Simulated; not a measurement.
The gradient vanishes at this geometry of [AlF3]+ (point group Cs).

```xyz
4

Al    -0.1864     0.1954     0.9194
F     -1.2654    -0.6250    -0.2908
F      0.0582     0.7477    -0.8115
F      1.3935    -0.3180     0.1829
```
Charge +1, spin multiplicity 4.

Q: Minimum or saddle, according to PBE0/def2-TZVP, unrestricted?

A: Minimum. Harmonic wavenumbers (cm⁻¹): 143, 248, 372, 373, 420, 637. At this level the state lies 501.4 kJ/mol above the end found at multiplicity 2. At this point <S²> = 3.76.
